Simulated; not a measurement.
Reaction: HSiOF3 (SMILES O[Si](F)(F)F) → HO (SMILES [OH], doublet) + SiF3 (SMILES F[Si](F)F, doublet) (the O-Si bond breaks)
Each species at its own B3LYP-D3(BJ)/def2-TZVP minimum, one conformer.

Wanted: bond dissociation energy (0 K, harmonic B3LYP-D3(BJ) zero-point energies), in kJ/mol. Open shells are spin-unrestricted; no spin-orbit coupling. CBS(X,Y): correlation extrapolated as X^-3, Hartree-Fock from the larger set. A bracket is a step between two methods taken in the basis named. The functionals are non-relativistic, so their misses hold any scalar relativity. Double hybrids freeze cores in their MP2 part. '+ core + X2C': CCSD(T) terms for core correlation (cc-pwCVTZ, 1s frozen past Ne) and scalar relativity (cc-pVTZ-DK).

CCSD(T)/CBS(cc-pV(T+d)Z,cc-pV(Q+d)Z) + [CCSDT(Q) - CCSD(T)]/cc-pV(D+d)Z + core + X2C gives 588.6 kJ/mol.

How far off this value is PBE/def2-TZVPD, in which direction, and which of these levels come nearer: B3LYP/def2-TZVPD, B2PLYP/def2-TZVPD, CCSD(T)/CBS(cc-pV(T+d)Z,cc-pV(Q+d)Z) + core + X2C?

PBE gives 545.4 kJ/mol, 43.2 kJ/mol below it. Differences of the others: B3LYP/def2-TZVPD -44.6; B2PLYP/def2-TZVPD -27.7; CCSD(T)/CBS(cc-pV(T+d)Z,cc-pV(Q+d)Z) + core + X2C -0.1 kJ/mol. Nearer than PBE: B2PLYP/def2-TZVPD, CCSD(T)/CBS(cc-pV(T+d)Z,cc-pV(Q+d)Z) + core + X2C.
